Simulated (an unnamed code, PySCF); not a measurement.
This PySCF input computes a CCSD(T)/cc-pVDZ energy:

```python
from pyscf import gto, scf, mp, cc as ccmod

mol = gto.M(
    atom='''
    C    -0.00000000   -0.00000000   -0.62581252
    N     0.00000000    0.00000000    0.53641073
    ''',
    basis='cc-pvdz',
    charge=0,
    spin=1,
    symmetry='C2v',
    verbose=4,
)

mf = scf.UHF(mol)
mf.conv_tol = 1e-10
mf.max_cycle = 100
mf.kernel()
mp2 = mp.MP2(mf, frozen=2).run()
cc = ccmod.CCSD(mf, frozen=2)
cc.max_cycle = 100
cc.kernel()
et = cc.ccsd_t()
print(f'E(CCSD(T)) = {cc.e_tot + et:.9f}')
```

Write an input for the same energy in the unnamed code and say what it gives.


Unnamed-code input:
```yaml
crystal:
  periodic: [false, false, false]
  atoms:
    - {symbol: C, position_ang: [-0.00000000, -0.00000000, -0.62581252]}
    - {symbol: N, position_ang: [0.00000000, 0.00000000, 0.53641073]}
basis:
  gaussian:
    orbitals: cc-pVDZ
magnetization: {spin_polarized: true, initial_magnetization: 1}
correlation: {method: ccsd_t, electrons: outside_noble_gas}
```
It gives -92.48814 Eh, and PySCF -92.48814 Eh, a difference of 0.00 mEh.
